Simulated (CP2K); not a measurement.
# A workflow on doublet [C4H4N2]+, part 2 of 2

CP2K 2026.2. The steps go on from the part before.

### Step 4. Singlet neutral C4H4N2: energy and gradient at r2SCAN/6-311G(d,p) (run 8)

The input, job.inp:

```
&GLOBAL
  PROJECT job
  RUN_TYPE ENERGY_FORCE
  PRINT_LEVEL MEDIUM
&END GLOBAL

&FORCE_EVAL
  METHOD QUICKSTEP
  &DFT
    BASIS_SET_FILE_NAME ./6_311gss.basis
    POTENTIAL_FILE_NAME POTENTIAL
    CHARGE 0
    MULTIPLICITY 1
    &QS
      METHOD GAPW
      EPS_DEFAULT 1.0E-10
    &END QS
    &MGRID
      CUTOFF 280
      REL_CUTOFF 50
      NGRIDS 4
    &END MGRID
    &POISSON
      PERIODIC NONE
      POISSON_SOLVER MULTIPOLE
    &END POISSON
    &SCF
      SCF_GUESS ATOMIC
      EPS_SCF 1.0E-06
      MAX_SCF 100
      ADDED_MOS 10
      &DIAGONALIZATION
        ALGORITHM STANDARD
      &END DIAGONALIZATION
      &MIXING
        METHOD PULAY_MIXING
        ALPHA 0.4
        NBUFFER 4
      &END MIXING
    &END SCF
    &XC
      &XC_FUNCTIONAL
        &MGGA_X_R2SCAN
        &END MGGA_X_R2SCAN
        &MGGA_C_R2SCAN
        &END MGGA_C_R2SCAN
      &END XC_FUNCTIONAL
    &END XC
    &PRINT
      &MOMENTS
        PERIODIC F
        REFERENCE COM
        MAX_MOMENT 1
      &END MOMENTS
      &MO ON
        ENERGIES T
        OCCUPATION_NUMBERS T
        NDIGITS 6
        &EACH
          QS_SCF 0
        &END EACH
        ADD_LAST NUMERIC
      &END MO
      &HIRSHFELD OFF
      &END HIRSHFELD
    &END PRINT
  &END DFT
  &SUBSYS
    &CELL
      ABC [angstrom] 11.3 11.9 11.5
      PERIODIC NONE
    &END CELL
    &COORD
      C      0.806100    -0.301230    -0.627040
      C      0.096520    -1.010260     0.321630
      C     -0.918700    -0.324890     0.987250
      N     -1.208690     0.937980     0.742060
      N     -0.541480     1.604820    -0.150310
      C      0.434480     1.028150    -0.823520
      H      1.610980    -0.747110    -1.191890
      H      0.311210    -2.045190     0.542440
      H     -1.526810    -0.801040     1.743320
      H      0.936390     1.658770    -1.543940
    &END COORD
    &TOPOLOGY
      &CENTER_COORDINATES
      &END CENTER_COORDINATES
    &END TOPOLOGY
    &KIND C
      BASIS_SET 6-311Gss
      POTENTIAL ALL
    &END KIND
    &KIND N
      BASIS_SET 6-311Gss
      POTENTIAL ALL
    &END KIND
    &KIND H
      BASIS_SET 6-311Gss
      POTENTIAL ALL
    &END KIND
  &END SUBSYS
  &PRINT
    &FORCES ON
    &END FORCES
  &END PRINT
&END FORCE_EVAL
```

Command:

```sh
$ OMP_NUM_THREADS=2 cp2k.psmp job.inp > job.out
```

The log of the run, cut to the lines that bear on the results:

```text
CP2K| version string:                                       CP2K version 2026.2
[...]
 GLOBAL| Method name                                                        CP2K
[...]
 GLOBAL| Run type                                                   ENERGY_FORCE
[...]
 DFT| Spin restricted Kohn-Sham (RKS) calculation                            RKS
 DFT| Multiplicity                                                             1
[...]
 DFT| Charge                                                                   0
[...]
 FUNCTIONAL| MGGA_X_R2SCAN:
[...]
 FUNCTIONAL| MGGA_C_R2SCAN:
[...]
 QS| Method:                                                                GAPW
[...]
 QS| Density cutoff [a.u.]:                                                140.0
[...]
 QS| Relative density cutoff [a.u.]:                                        25.0
[...]
                             - Atoms:                                         10
[...]
                             - Spherical basis functions:                    132
[...]
 Number of electrons:                                                         42
[...]
     1 NoMix/Diag. 0.40E+00    1.1     0.40276372      -265.5981011095 -2.66E+02
[...]
    34 Pulay/Diag. 0.40E+00    1.5     0.00000096      -264.1971652763  1.84E-06
  *** SCF run converged in    34 steps ***
[...]
  Overlap energy of the core charge distribution:               0.00001006156918
  Self energy of the core charge distribution:               -217.69203579805162
  Core Hamiltonian energy:                                    -41.84973176176027
  Hartree energy:                                              80.58207417227673
  Exchange-correlation energy:                                -13.34663828940438
[...]
  Dipole moment [Debye]
    X=  0.2267810E+01 Y= -0.3297227E+01 Z= -0.7639107E+00  Total=      4.0740923
  Decoupling Energy:                                               0.0003200501
 ENERGY| Total FORCE_EVAL ( QS ) energy [hartree]           -264.197164432265311
 FORCES| Atomic forces [hartree/bohr]
 FORCES|   Atom     x               y               z               |f|
 FORCES|      1  6.77859622E-04  5.56685681E-04 -7.82917126E-04   1.17573460E-03
[...]
```

Wall time 53 s (2 threads of Intel Xeon 6975P-C (Granite Rapids), shared host); peak memory 1.2 GiB.

Runs 9 to 10 aren't shown in full; the table further down has their settings and results.

### Step 5. Energy and gradient at U-r2SCAN/6-311++G(2d,2p) (run 11)

The input, qs.inp:

```
&GLOBAL
   PROJECT_NAME qs
   RUN_TYPE ENERGY_FORCE
   PRINT_LEVEL MEDIUM
&END GLOBAL

&FORCE_EVAL
   METHOD QS
   &DFT
      BASIS_SET_FILE_NAME ./6_311ppg_2d_2p.basis
      POTENTIAL_FILE_NAME POTENTIAL
      CHARGE 1
      MULTIPLICITY 2
      SPIN_POLARIZED T
      &QS
         METHOD GAPW
         EPS_DEFAULT 1.0E-10
      &END QS
      &MGRID
         CUTOFF 280
         REL_CUTOFF 50
         NGRIDS 4
      &END MGRID
      &POISSON
         PERIODIC NONE
         POISSON_SOLVER MULTIPOLE
      &END POISSON
      &SCF
         SCF_GUESS ATOMIC
         EPS_SCF 1.0E-06
         MAX_SCF 50
         &OT ON
            MINIMIZER DIIS
            PRECONDITIONER FULL_ALL
         &END OT
         &OUTER_SCF
            EPS_SCF 1.0E-06
            MAX_SCF 10
         &END OUTER_SCF
      &END SCF
      &XC
         &XC_FUNCTIONAL
            &MGGA_X_R2SCAN
            &END MGGA_X_R2SCAN
            &MGGA_C_R2SCAN
            &END MGGA_C_R2SCAN
         &END XC_FUNCTIONAL
      &END XC
      &PRINT
         &MOMENTS
            PERIODIC F
            REFERENCE COM
            MAX_MOMENT 1
         &END MOMENTS
         &MO_CUBES
            NLUMO 3
            NHOMO -1
            WRITE_CUBE F
         &END MO_CUBES
         &HIRSHFELD OFF
         &END HIRSHFELD
      &END PRINT
   &END DFT
   &SUBSYS
      &CELL
         ABC [angstrom] 11.3 11.9 11.5
         PERIODIC NONE
      &END CELL
      &COORD
         C      0.806100    -0.301230    -0.627040
         C      0.096520    -1.010260     0.321630
         C     -0.918700    -0.324890     0.987250
         N     -1.208690     0.937980     0.742060
         N     -0.541480     1.604820    -0.150310
         C      0.434480     1.028150    -0.823520
         H      1.610980    -0.747110    -1.191890
         H      0.311210    -2.045190     0.542440
         H     -1.526810    -0.801040     1.743320
         H      0.936390     1.658770    -1.543940
      &END COORD
      &TOPOLOGY
         &CENTER_COORDINATES
         &END CENTER_COORDINATES
      &END TOPOLOGY
      &KIND C
         BASIS_SET 6-311ppG2d2p
         POTENTIAL ALL
      &END KIND
      &KIND N
         BASIS_SET 6-311ppG2d2p
         POTENTIAL ALL
      &END KIND
      &KIND H
         BASIS_SET 6-311ppG2d2p
         POTENTIAL ALL
      &END KIND
   &END SUBSYS
   &PRINT
      &FORCES ON
      &END FORCES
   &END PRINT
&END FORCE_EVAL
```

Command:

```sh
$ OMP_NUM_THREADS=2 cp2k.psmp qs.inp > qs.out
```

The log of the run, cut to the lines that bear on the results:

```text
CP2K| version string:                                       CP2K version 2026.2
[...]
 GLOBAL| Method name                                                        CP2K
[...]
 GLOBAL| Run type                                                   ENERGY_FORCE
[...]
 DFT| Spin unrestricted (spin-polarized) Kohn-Sham calculation               UKS
 DFT| Multiplicity                                                             2
[...]
 DFT| Charge                                                                   1
[...]
 FUNCTIONAL| MGGA_X_R2SCAN:
[...]
 FUNCTIONAL| MGGA_C_R2SCAN:
[...]
 QS| Method:                                                                GAPW
[...]
 QS| Density cutoff [a.u.]:                                                140.0
[...]
 QS| Relative density cutoff [a.u.]:                                        25.0
[...]
                             - Atoms:                                         10
[...]
                             - Spherical basis functions:                    202
[...]
 Number of electrons:                                                         21
[...]
     1 OT DIIS     0.15E+00    2.1     0.10006284      -248.3131741594 -2.48E+02
[...]
     8 OT DIIS     0.15E+00    2.7     0.00000090      -263.8923666637 -1.14E-08
  *** SCF run converged in     8 steps ***
[...]
  Overlap energy of the core charge distribution:               0.00001006156918
  Self energy of the core charge distribution:               -217.69203579805162
  Core Hamiltonian energy:                                    -42.35691771281513
  Hartree energy:                                              81.04507469822043
  Exchange-correlation energy:                                -12.96935094498434
[...]
  Dipole moment [Debye]
    X=  0.1480034E+01 Y= -0.2152478E+01 Z= -0.4986775E+00  Total=      2.6593875
[...]
 WARNING : did not converge in ot_eigensolver
 number of iterations          299  exceeded maximum
 current gradient / target gradient   2.4194448440707526E-004  /    1.0000000000000001E-005
[...]
 WARNING : did not converge in ot_eigensolver
 number of iterations          299  exceeded maximum
 current gradient / target gradient   5.0190874528171307E-005  /    1.0000000000000001E-005
[...]
 HOMO - LUMO gap [eV] :    2.261261
[...]
 ENERGY| Total FORCE_EVAL ( QS ) energy [hartree]           -263.892366666385215
[...]
```

Wall time 2.8 min (2 threads of Intel Xeon 6975P-C (Granite Rapids), shared host); peak memory 1.2 GiB.

### Step 6. Overview of the runs

| run | level | iteration cap | solver | partner | energy (Eh) | HOMO energy (eV) | LUMO energy (eV) | ⟨S²⟩ | wall time |
| --- | --- | --- | --- | --- | --- | --- | --- | --- | --- |
| 1 | U-r2SCAN/STO-3G | 50 | OT | cation | -260.566033 | -13.10 | -11.02 | 0.754 | 2.3 min |
| 2 | r2SCAN/3-21G | 100 | DIAG | base | -262.659789 | -4.78 | -1.98 | – | 35 s |
| 3 | U-r2SCAN/3-21G | 50 | OT | cation | -262.349785 | -14.01 | -11.97 | 0.756 | 2.1 min |
| 4 | r2SCAN/6-31G | 100 | DIAG | base | -264.044667 | -4.96 | -2.09 | – | 29 s |
| 5 | U-r2SCAN/6-31G | 50 | OT | cation | -263.732109 | -13.98 | -11.93 | 0.757 | 2.7 min |
| 6 | r2SCAN/6-31G* (spherical functions) | 100 | DIAG | base | -264.126843 | -5.10 | -1.97 | – | 35 s |
| 7 | U-r2SCAN/6-31G* (spherical functions) | 50 | OT | cation | -263.812583 | -13.98 | -11.89 | 0.757 | 2.5 min |
| 8 | r2SCAN/6-311G** | 100 | DIAG | base | -264.197164 | -5.28 | -2.19 | – | 53 s |
| 9 | U-r2SCAN/6-311G** | 50 | OT | cation | -263.878739 | -14.04 | -11.95 | 0.757 | 2.4 min |
| 10 | r2SCAN/6-311++G(2d,2p) | 100 | DIAG | base | -264.212626 | -5.45 | -2.30 | – | 84 s |
| 11 | U-r2SCAN/6-311++G(2d,2p) | 50 | OT | cation | -263.892367 | -14.02 | -11.90 | 0.758 | 2.8 min |

### Step 7. Results

What follows sums up all 2 parts.

| quantity | value |
| --- | --- |
| run 11, U-r2SCAN/6-311++G(2d,2p): total energy | -263.89237 Eh |
| run 11, U-r2SCAN/6-311++G(2d,2p): HOMO energy (highest over α and β) | -14.02 eV |
| run 11, U-r2SCAN/6-311++G(2d,2p): LUMO energy (lowest over α and β) | -11.90 eV |
| run 11, U-r2SCAN/6-311++G(2d,2p): ⟨S²⟩ | 0.758 |
| run 11, U-r2SCAN/6-311++G(2d,2p): largest force on an atom | 4.508 eV/Å |
| vertical ionisation energy (to the doublet cation), r2SCAN/3-21G | 8.436 eV |
| vertical ionisation energy (to the doublet cation), r2SCAN/6-31G | 8.505 eV |
| vertical ionisation energy (to the doublet cation), r2SCAN/6-31G* | 8.551 eV |
| vertical ionisation energy (to the doublet cation), r2SCAN/6-311G** | 8.665 eV |
| vertical ionisation energy (to the doublet cation), r2SCAN/6-311++G(2d,2p) | 8.715 eV |

In words: At r2SCAN/3-21G: removing an electron at fixed nuclei costs 8.44 eV (814 kJ/mol). The negative HOMO energy of the first species, 4.78 eV, lies 3.65 eV below that difference. At r2SCAN/6-31G: removing an electron at fixed nuclei costs 8.51 eV (196 kcal/mol). The negative HOMO energy of the first species, 4.96 eV, lies 3.54 eV below that difference. At r2SCAN/6-31G*: the vertical ionisation energy comes to 8.55 eV (197 kcal/mol). −ε(HOMO) before ionisation, 5.10 eV, is 3.45 eV below this ionisation energy. In run 1 the basis is minimal, so the values are rough. All runs together took 19 min, the longest 2.8 min.
